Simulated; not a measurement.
# AlSiP (singlet): trial inputs and their diagnosis at a displaced geometry (v2)

2 inputs are run for AlSiP (singlet) as typed; the log has to tell whether the result can be used and what must change.

The runs use an electronic-structure code, Gaussian basis; the settings change from run to run.

31 further runs of the same task are left out: 22 that didn't finish, 9 set aside as unsound or not needed.

**1. What is computed**

The geometry is a PBE0/def2-TZVP stationary point (not a proven minimum) with its atoms shifted at random (size 0.100 Å).

3 atoms, charge 0, spin multiplicity 1.

Atoms are counted from 1 here; the program's logs count them from 0.

Bond lengths: Al1–Si2 2.582 Å, Si2–P3 1.986 Å. Angles: Al1–Si2–P3 174.0°.

Coordinates:

```
Al    0.0844    0.0052    2.3792
Si   -0.0805    0.0136   -0.1976
P    -0.0039   -0.0188   -2.1817
```

**2. Input 1**

in.yaml reads:

```yaml
crystal:
  periodic: [false, false, false]
  atoms:
    - {symbol: Al, position_ang: [0.084376, 0.005225, 2.379231]}
    - {symbol: Si, position_ang: [-0.080498, 0.013599, -0.197575]}
    - {symbol: P, position_ang: [-0.003878, -0.018825, -2.181656]}
basis:
  gaussian: {orbitals: cc-pVDZ, point_charges: [{charge: -0.50, position_ang: [5.078, 0.380, -0.936]}]}
correlation: {active_space: {window: {electrons: 2, orbitals: 2}, states: [{multiplicity: 1, weights: [1, 1]}], root: 2}}
```

Command:

```sh
$ dft run in.yaml --threads 1 --pin off --events-out ev --progress --plain --max-ram 2393MiB
```

The program printed:

```text
Error: the active space averages no state 2, counted from zero
```

Run time: 0.1 s. Hardware: 1 thread of Intel Xeon at 2.50GHz, shared host.

What is wrong: The run was refused. The root asked for lies beyond the states averaged. To mend it, average more states or name a lower root.

**3. Input 2**

in.yaml reads:

```yaml
crystal:
  periodic: [false, false, false]
  atoms:
    - {symbol: Al, position_ang: [0.084376, 0.005225, 2.379231]}
    - {symbol: Si, position_ang: [-0.080498, 0.013599, -0.197575]}
    - {symbol: P, position_ang: [-0.003878, -0.018825, -2.181656]}
basis:
  gaussian: {orbitals: def2-SVP}
magnetization: {spin_polarized: false, initial_magnetization: 1}
correlation: {method: mp2, electrons: outside_noble_gas}
```

The command is unchanged.

The program printed:

```text
Error: a molecule whose nuclei and cores have a total charge of 42 cannot have a net charge of 0 together with 1 unpaired electrons
```

It took 0.1 s on 1 thread of Intel Xeon at 2.50GHz, shared host.

Diagnosis: The run was refused. The number of unpaired electrons doesn't fit the electron count. Cure: make charge and initial_magnetization agree.

**4. How the runs ended**

```
input                 level    ended                                                            cause   time
    1   CASSCF(2,2)/cc-pVDZ  refused               the root asked for lies beyond the states averaged  0.1 s
    2  MP2 on ROHF/def2-SVP  refused  the number of unpaired electrons doesn't fit the electron count  0.1 s
```

2 refused.
